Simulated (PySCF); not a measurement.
Species: methyl propanoate, C4H8O2.
Bonds: C1–C2, C2–C3, C3–O4 (double), C3–O5, O5–C6. Hydrogens: H7, H8, H9 on C1; H10, H11 on C2; H12, H13, H14 on C6.

Computed by this run: PBE0-D3(BJ)/def2-TZVP geometry optimisation, gas phase in PySCF 2.14.0; density fitting, grid level 2; the optimiser is geomeTRIC in internal coordinates, started from a GFN2-xTB structure with every atom displaced at random (about 0.01 Å).

Step 0: E = -8366.9004 eV
```
atom  x, y, z in Å  |  force x, y, z in eV/Å
C1     -2.2169    0.1878   -0.5936   -0.790   1.117   0.027
C2     -1.0818   -0.5354    0.0438    0.242   0.233   0.339
C3      0.2258    0.1524   -0.2206    1.536   0.314   0.004
O4      0.4415    1.1656   -0.8468   -0.731  -0.634   0.323
O5      1.2460   -0.5295    0.3589   -0.503  -0.129   0.073
C6      2.5472    0.0256    0.2003   -0.213  -0.085   0.377
H7     -2.0832    0.2755   -1.6728   -0.066  -0.104  -0.010
H8     -2.2838    1.2306   -0.2109    0.041  -0.600  -0.204
H9     -3.1755   -0.2956   -0.3781    0.130  -0.014  -0.117
H10    -1.0053   -1.5525   -0.3293    0.118  -0.274   0.010
H11    -1.2165   -0.6052    1.1365    0.151  -0.046  -0.294
H12     3.2344   -0.6461    0.7350   -0.264   0.272  -0.178
H13     2.5699    1.0369    0.6153    0.128  -0.091  -0.002
H14     2.7910    0.0748   -0.8504    0.222   0.041  -0.348
```

**Question.** Estimate the geometry and energy of step 1. (The exact step hangs on the optimiser's Hessian estimate; all steps are aligned on step 0, rigid shifts and turns removed.)

**Answer.** E = -8366.9520 eV, largest force 0.662 eV/Å
```
atom  x, y, z in Å  |  force x, y, z in eV/Å
C1     -2.2278    0.2217   -0.5924    0.188  -0.005  -0.024
C2     -1.0754   -0.5332    0.0394    0.061   0.004  -0.051
C3      0.2514    0.1525   -0.1720   -0.606  -0.141   0.226
O4      0.3868    1.1896   -0.7557    0.289   0.230  -0.215
O5      1.2496   -0.5314    0.3939    0.202  -0.032  -0.060
C6      2.5483    0.0126    0.1815    0.071   0.134   0.064
H7     -2.0633    0.3659   -1.6623   -0.016  -0.005   0.053
H8     -2.3428    1.2053   -0.1412    0.020   0.095   0.004
H9     -3.1557   -0.3229   -0.4520   -0.188  -0.119   0.000
H10    -0.9897   -1.5466   -0.3638    0.002  -0.021   0.000
H11    -1.2225   -0.6583    1.1163    0.034  -0.009   0.017
H12     3.2228   -0.5420    0.8324   -0.046  -0.005  -0.048
H13     2.5690    1.0779    0.4268   -0.015  -0.108   0.007
H14     2.8422   -0.1061   -0.8636    0.004  -0.018   0.026
```

The energy changes by -0.0516 eV. The first-order estimate −F·Δx gives -0.1616 eV and the mean of the old and new forces, exact on a quadratic surface, -0.0549 eV. The step makes an angle of 81° with the force vector and moves no atom by more than 0.193 Å.

What follows is the cost of the whole optimisation. Time: 2.5 min wall, 6.5 min CPU; peak memory 1.2 GiB. Hardware: AMD EPYC 7R43, 2 threads, no GPU, shared host with 256 logical CPUs at a one-minute load of 148.
